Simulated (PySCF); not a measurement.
# One shape, several levels: C4H4F+ (SMILES Cc1[cH+]c1F)

We compute a comparison of 4 runs (HF/cc-pVTZ, B3LYP/6-31G*, BP86/def2-SVP, PBE0/cc-pVTZ) of C4H4F+. Input form: a Python script.

The calculation is run with PySCF 2.14.0.

### 1 The structure to begin with

C4H4F+: 9 atoms, total charge +1, spin state singlet. As SMILES, `Cc1[cH+]c1F`. The coordinates come from a GFN2-xTB relaxation.

Bond lengths: C1–C2 1.426 Å, C2–C3 1.403 Å, C2–C4 1.397 Å, C3–C4 1.367 Å, C4–F5 1.265 Å, C1–H6 1.099 Å, C1–H7 1.091 Å, C1–H8 1.092 Å, C3–H9 1.072 Å. Some angles: C1–C2–C3 150.4°, C1–C2–C4 151.2°, C3–C2–C4 58.5°, C2–C3–C4 60.6°, C2–C4–C3 61.0°, C2–C4–F5 149.9°, C3–C4–F5 149.2°, C2–C1–H6 108.1°, C2–C1–H7 112.0°, C2–C1–H8 111.6°.

### 2 Energy and forces at HF/cc-pVTZ (run 1)

Input file run.py:

```python
import pyscf.grad
from pyscf import gto

molecule = gto.Mole()
molecule.atom = '''
C     -1.588825    -1.176014    -1.579565
C      0.111437     0.043218     0.118146
C      1.022039     0.444501     2.574733
C      2.097161     1.715720     0.598892
F      3.727069     3.272760    -0.196891
H     -3.294284    -0.002438    -1.740305
H     -0.805137    -1.329725    -3.481083
H     -2.209222    -3.003172    -0.850301
H      0.939761     0.035149     4.556375
'''
molecule.charge = 1
molecule.basis = 'cc-pvtz'
molecule.max_memory = 1860
molecule.unit = 'bohr'
molecule.verbose = 4
molecule.build()

hf = molecule.RHF()
hf.conv_tol = 1e-10
hf.kernel()
if not hf.converged:
    hf = hf.newton().run(hf.mo_coeff, hf.mo_occ)

e_final = hf.e_tot
print(f'total energy: {e_final:.8f} hartree')
grad = hf.Gradients().kernel()
hf.analyze()
```

The run is started by

```sh
$ OMP_NUM_THREADS=1 python run.py
```

What it wrote:

```text
PySCF version 2.14.0

[... 96 lines left out ...]
MO #8   energy= -1.24246057893098  occ= 2
[... 17 lines left out ...]
MO #26  energy= 0.0729894603680794 occ= 0
[... 17 lines left out ...]
MO #44  energy= 0.490333222518034  occ= 0
[... 17 lines left out ...]
MO #62  energy= 1.00577008346802   occ= 0
[... 17 lines left out ...]
MO #80  energy= 1.53010801280968   occ= 0
[... 17 lines left out ...]
MO #98  energy= 2.48612002068815   occ= 0
[... 17 lines left out ...]
MO #116 energy= 3.00527194471983   occ= 0
[... 17 lines left out ...]
MO #134 energy= 3.42516549842429   occ= 0
[... 17 lines left out ...]
MO #152 energy= 4.02820575806006   occ= 0
[... 17 lines left out ...]
MO #170 energy= 5.02831079572827   occ= 0
[... 17 lines left out ...]
MO #188 energy= 6.46013175973724   occ= 0
[... 17 lines left out ...]
MO #206 energy= 14.4896751535576   occ= 0
[... 183 lines left out ...]
pop of  7 H 2px           0.00039
pop of  7 H 2py           0.00113
pop of  7 H 2pz           0.00022
pop of  7 H 3px           0.00012
pop of  7 H 3py           0.00017
pop of  7 H 3pz           0.00020
pop of  7 H 3dxy          0.00003
pop of  7 H 3dyz          0.00004
pop of  7 H 3dz^2         0.00002
pop of  7 H 3dxz          0.00002
pop of  7 H 3dx2-y2       0.00005
pop of  8 H 1s            0.76788
pop of  8 H 2s            0.01228
pop of  8 H 3s            0.00442
pop of  8 H 2px           0.00029
pop of  8 H 2py           0.00030
pop of  8 H 2pz           0.00131
pop of  8 H 3px           0.00012
pop of  8 H 3py           0.00010
pop of  8 H 3pz           0.00030
pop of  8 H 3dxy          0.00001
pop of  8 H 3dyz          0.00013
pop of  8 H 3dz^2         0.00011
pop of  8 H 3dxz          0.00012
pop of  8 H 3dx2-y2       0.00001
 ** Mulliken atomic charges  **
charge of    0C =     -0.32234
charge of    1C =      0.23231
charge of    2C =      0.04450
charge of    3C =      0.49149
charge of    4F =     -0.17193
charge of    5H =      0.18063
charge of    6H =      0.16760
charge of    7H =      0.16512
charge of    8H =      0.21262

WARN: System has nonzero charge 1; the dipole moment is origin-dependent.
Location of origin: [0. 0. 0.]

Dipole moment(X, Y, Z, Debye):  0.67462,  0.32557,  2.04815
```

It took 7.6 min on 1 thread of Intel Xeon at 2.50GHz (Skylake/Cascade Lake), shared host; peak memory 0.13 GiB.

### 3 Energy and gradient at B3LYP/6-31G(d) (spherical functions) (run 2)

Input file run.py:

```python
import pyscf.grad
from pyscf import gto, dft

mol = gto.M(
    atom=[
    ('C', (-0.840770, -0.622320, -0.835870)),
    ('C', (0.058970, 0.022870, 0.062520)),
    ('C', (0.540840, 0.235220, 1.362490)),
    ('C', (1.109770, 0.907920, 0.316920)),
    ('F', (1.972280, 1.731870, -0.104190)),
    ('H', (-1.743260, -0.001290, -0.920930)),
    ('H', (-0.426060, -0.703660, -1.842110)),
    ('H', (-1.169070, -1.589210, -0.449960)),
    ('H', (0.497300, 0.018600, 2.411130)),
],
    verbose=4,
    charge=1,
    basis='6-31g*',
    max_memory=1860,
    spin=0,
)

mf = dft.RKS(mol, xc='b3lyp')
mf.conv_tol = 1e-10
mf.grids.level = 5
mf.kernel()
if not mf.converged:
    mf = mf.newton().run(mf.mo_coeff, mf.mo_occ)

energy = mf.e_tot
print('Final energy', energy)
grad = mf.Gradients().kernel()
mf.analyze()
```

The run is started by

```sh
$ OMP_NUM_THREADS=1 python run.py
```

What it wrote:

```text
PySCF version 2.14.0

[... 97 lines left out ...]
Two-electron Energy =                  232.318648099676807
[... 9 lines left out ...]
MO #6   energy= -1.52474433834199  occ= 2
[... 7 lines left out ...]
MO #14  energy= -0.675221343454979 occ= 2
[... 7 lines left out ...]
MO #22  energy= -0.0925232109173462 occ= 0
[... 7 lines left out ...]
MO #30  energy= 0.227192907537211  occ= 0
[... 7 lines left out ...]
MO #38  energy= 0.497593829890174  occ= 0
[... 7 lines left out ...]
MO #46  energy= 0.775233565289742  occ= 0
[... 7 lines left out ...]
MO #54  energy= 1.18266057634681   occ= 0
[... 7 lines left out ...]
MO #62  energy= 1.73324405344727   occ= 0
[... 7 lines left out ...]
MO #70  energy= 2.12115994976579   occ= 0
[... 7 lines left out ...]
MO #78  energy= 3.02304468722193   occ= 0
[... 55 lines left out ...]
pop of  3 C 3dz^2         0.00204
pop of  3 C 3dxz          0.00238
pop of  3 C 3dx2-y2       0.00449
pop of  4 F 1s            1.99996
pop of  4 F 2s            1.79591
pop of  4 F 3s            0.00389
pop of  4 F 2px           1.69067
pop of  4 F 2py           1.69427
pop of  4 F 2pz           1.88048
pop of  4 F 3px           0.00229
pop of  4 F 3py           0.00216
pop of  4 F 3pz           0.00265
pop of  4 F 3dxy          0.00483
pop of  4 F 3dyz          0.00203
pop of  4 F 3dz^2         0.00170
pop of  4 F 3dxz          0.00225
pop of  4 F 3dx2-y2       0.00257
pop of  5 H 1s            0.79584
pop of  5 H 2s            0.01066
pop of  6 H 1s            0.81266
pop of  6 H 2s            0.01091
pop of  7 H 1s            0.81419
pop of  7 H 2s            0.01085
pop of  8 H 1s            0.77228
pop of  8 H 2s            0.01606
 ** Mulliken atomic charges  **
charge of    0C =     -0.32706
charge of    1C =      0.20374
charge of    2C =      0.03445
charge of    3C =      0.41799
charge of    4F =     -0.08566
charge of    5H =      0.19350
charge of    6H =      0.17643
charge of    7H =      0.17496
charge of    8H =      0.21166

WARN: System has nonzero charge 1; the dipole moment is origin-dependent.
Location of origin: [0. 0. 0.]

Dipole moment(X, Y, Z, Debye):  0.88152,  0.61574,  1.74402
```

Wall time 77 s (1 thread of Intel Xeon at 2.50GHz (Skylake/Cascade Lake), shared host); peak memory 0.79 GiB.

### 4 Energy and forces at BP86/def2-SVP (run 3)

Input file run.py:

```python
# Cc1[cH+]c1F
from pyscf import gto, dft

system = gto.Mole()
system.atom = [
    ('C', (-0.840770, -0.622320, -0.835870)),
    ('C', (0.058970, 0.022870, 0.062520)),
    ('C', (0.540840, 0.235220, 1.362490)),
    ('C', (1.109770, 0.907920, 0.316920)),
    ('F', (1.972280, 1.731870, -0.104190)),
    ('H', (-1.743260, -0.001290, -0.920930)),
    ('H', (-0.426060, -0.703660, -1.842110)),
    ('H', (-1.169070, -1.589210, -0.449960)),
    ('H', (0.497300, 0.018600, 2.411130)),
]
system.verbose = 4
system.charge = 1
system.max_memory = 1860
system.spin = 0
system.basis = 'def2-svp'
system.build()

ks = dft.RKS(system, xc='bp86')
ks.conv_tol = 1e-10
ks.grids.level = 5
ks.kernel()
if not ks.converged:
    ks = ks.newton().run(ks.mo_coeff, ks.mo_occ)

etot = ks.e_tot
print('E = %.10f Eh' % etot)
grad = ks.nuc_grad_method().kernel()
dip = ks.dip_moment()
pop, q = ks.mulliken_pop()
```

The run is started by

```sh
$ OMP_NUM_THREADS=1 python run.py
```

What it wrote:

```text
PySCF version 2.14.0

[... 82 lines left out ...]
converged SCF energy = -254.101660609454
[... 14 lines left out ...]
WARN: System has nonzero charge 1; the dipole moment is origin-dependent.
[... 2 lines left out ...]
Dipole moment(X, Y, Z, Debye):  0.79962,  0.59864,  1.57914
[... 61 lines left out ...]
pop of  4 F 2py           1.06577
pop of  4 F 2pz           1.19856
pop of  4 F 3px           0.55246
pop of  4 F 3py           0.55942
pop of  4 F 3pz           0.63067
pop of  4 F 3dxy          0.00344
pop of  4 F 3dyz          0.00176
pop of  4 F 3dz^2         0.00148
pop of  4 F 3dxz          0.00192
pop of  4 F 3dx2-y2       0.00271
pop of  5 H 1s            0.70365
pop of  5 H 2s            0.12586
pop of  5 H 2px           0.01222
pop of  5 H 2py           0.00800
pop of  5 H 2pz           0.00566
pop of  6 H 1s            0.71814
pop of  6 H 2s            0.13134
pop of  6 H 2px           0.00583
pop of  6 H 2py           0.00489
pop of  6 H 2pz           0.01346
pop of  7 H 1s            0.71874
pop of  7 H 2s            0.13397
pop of  7 H 2px           0.00578
pop of  7 H 2py           0.01307
pop of  7 H 2pz           0.00533
pop of  8 H 1s            0.71756
pop of  8 H 2s            0.13112
pop of  8 H 2px           0.00351
pop of  8 H 2py           0.00395
pop of  8 H 2pz           0.01670
 ** Mulliken atomic charges  **
charge of    0C =      0.05220
charge of    1C =      0.04803
charge of    2C =      0.02874
charge of    3C =      0.30863
charge of    4F =      0.04118
charge of    5H =      0.14461
charge of    6H =      0.12633
charge of    7H =      0.12312
charge of    8H =      0.12716
```

It took 68 s on 1 thread of Intel Xeon at 2.50GHz (Skylake/Cascade Lake), shared host; peak memory 0.91 GiB.

### 5 Energy and forces at PBE0/cc-pVTZ (run 4)

Input file run.py:

```python
# Cc1[cH+]c1F
from pyscf import gto, dft

system = gto.Mole()
system.atom = '''
C   -0.840770  -0.622320  -0.835870
C    0.058970   0.022870   0.062520
C    0.540840   0.235220   1.362490
C    1.109770   0.907920   0.316920
F    1.972280   1.731870  -0.104190
H   -1.743260  -0.001290  -0.920930
H   -0.426060  -0.703660  -1.842110
H   -1.169070  -1.589210  -0.449960
H    0.497300   0.018600   2.411130
'''
system.basis = 'cc-pvtz'
system.verbose = 4
system.charge = 1
system.max_memory = 1860
system.build()

calc0 = dft.RKS(system)
calc0.xc = 'pbe0'
calc0.conv_tol = 1e-10
calc0.grids.level = 5
calc0.kernel()
if not calc0.converged:
    calc0 = calc0.newton().run(calc0.mo_coeff, calc0.mo_occ)

energy = calc0.e_tot
print('E = %.10f Eh' % energy)
grad = calc0.nuc_grad_method().kernel()
calc0.analyze()
```

The run is started by

```sh
$ OMP_NUM_THREADS=1 python run.py
```

What it wrote:

```text
PySCF version 2.14.0

[... 108 lines left out ...]
MO #8   energy= -1.00592417058191  occ= 2
[... 17 lines left out ...]
MO #26  energy= -0.0403014486514346 occ= 0
[... 17 lines left out ...]
MO #44  energy= 0.345257449989702  occ= 0
[... 17 lines left out ...]
MO #62  energy= 0.813431051304709  occ= 0
[... 17 lines left out ...]
MO #80  energy= 1.30972669328056   occ= 0
[... 17 lines left out ...]
MO #98  energy= 2.19557308775801   occ= 0
[... 17 lines left out ...]
MO #116 energy= 2.69374451280924   occ= 0
[... 17 lines left out ...]
MO #134 energy= 3.12750275803172   occ= 0
[... 17 lines left out ...]
MO #152 energy= 3.71011480937405   occ= 0
[... 17 lines left out ...]
MO #170 energy= 4.65860935496938   occ= 0
[... 17 lines left out ...]
MO #188 energy= 6.05740679905739   occ= 0
[... 17 lines left out ...]
MO #206 energy= 13.7868075456383   occ= 0
[... 183 lines left out ...]
pop of  7 H 2px           0.00025
pop of  7 H 2py           0.00077
pop of  7 H 2pz           0.00012
pop of  7 H 3px           0.00013
pop of  7 H 3py           0.00009
pop of  7 H 3pz           0.00019
pop of  7 H 3dxy          0.00003
pop of  7 H 3dyz          0.00003
pop of  7 H 3dz^2         0.00002
pop of  7 H 3dxz          0.00001
pop of  7 H 3dx2-y2       0.00004
pop of  8 H 1s            0.76339
pop of  8 H 2s            0.01107
pop of  8 H 3s            0.00488
pop of  8 H 2px           0.00012
pop of  8 H 2py           0.00014
pop of  8 H 2pz           0.00103
pop of  8 H 3px           0.00013
pop of  8 H 3py           0.00011
pop of  8 H 3pz           0.00022
pop of  8 H 3dxy          0.00001
pop of  8 H 3dyz          0.00008
pop of  8 H 3dz^2         0.00012
pop of  8 H 3dxz          0.00006
pop of  8 H 3dx2-y2       0.00000
 ** Mulliken atomic charges  **
charge of    0C =     -0.37613
charge of    1C =      0.20905
charge of    2C =      0.02465
charge of    3C =      0.43545
charge of    4F =     -0.10161
charge of    5H =      0.20998
charge of    6H =      0.19112
charge of    7H =      0.18885
charge of    8H =      0.21863

WARN: System has nonzero charge 1; the dipole moment is origin-dependent.
Location of origin: [0. 0. 0.]

Dipole moment(X, Y, Z, Debye):  0.73221,  0.46770,  1.72801
```

Run time: 11 min. Hardware: 1 thread of Intel Xeon at 2.50GHz (Skylake/Cascade Lake), shared host; peak memory 1.7 GiB.

### 6 Overview of the runs

| run | level | integration grid | energy (Eh) | HOMO energy (eV) | LUMO energy (eV) | HOMO–LUMO gap (eV) | wall time |
| --- | --- | --- | --- | --- | --- | --- | --- |
| 1 | HF/cc-pVTZ | – | -252.985552 | -19.05 | -3.01 | 16.04 | 7.6 min |
| 2 | B3LYP/6-31G* (spherical functions) | 5 | -254.291412 | -15.58 | -7.43 | 8.16 | 77 s |
| 3 | BP86/def2-SVP | 5 | -254.101661 | -14.46 | -8.57 | 5.89 | 68 s |
| 4 | PBE0/cc-pVTZ | 5 | -254.104784 | -15.89 | -7.32 | 8.56 | 11 min |

### 7 Summary of results

| quantity | value |
| --- | --- |
| run 4: total energy | -254.10478 Eh |
| run 4: HOMO energy | -15.89 eV |
| run 4: LUMO energy | -7.32 eV |
| run 4: HOMO–LUMO gap | 8.56 eV |
| run 4: largest force on an atom | 2.500 eV/Å |

The HOMO–LUMO gap runs from 5.89 eV (BP86/def2-SVP) to 16.04 eV (HF/cc-pVTZ). The two ends differ in method and basis. Totals of different functionals can't be ranked against each other. All runs together took 21 min, the longest 11 min.
